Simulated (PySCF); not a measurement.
Ligand series Pt(CO)3L. Isolated molecules, 0 K electronic values unless said otherwise. One relaxed conformer stands for each flexible species; it need not be the lowest. Multiplicities are imposed; where one is given, others were not computed. Strings in code marks are SMILES.

The numbers are results of PySCF 2.14.0 with B3LYP-D3(BJ)/def2-TZVP // TPSS-D3(BJ)/def2-SVP, not measurements. B3LYP has the VWN-RPA correlation part, as in Gaussian. 

```tsv
species	HOMO (eV)	LUMO (eV)
L = CO ([Pt(CO)4])	-7.57	-1.41
L = H2O ([Pt(CO)3(H2O)])	-7.48	-2.98
L = C2H4 ([Pt(CO)3(C2H4)])	-6.90	-1.74
ligand removed	-7.62	-3.15
free ligand NH3 (`N`)	-7.52	–
free ligand C2H4	[?]	-0.22
free ligand H2S (`S`)	[?]	–
free ligand O(CH3)2	[?]	–
```

Complete the blanks.


- free ligand C2H4, HOMO (eV): -7.61
- free ligand H2S (`S`), HOMO (eV): -7.22
- free ligand O(CH3)2, HOMO (eV): -7.21
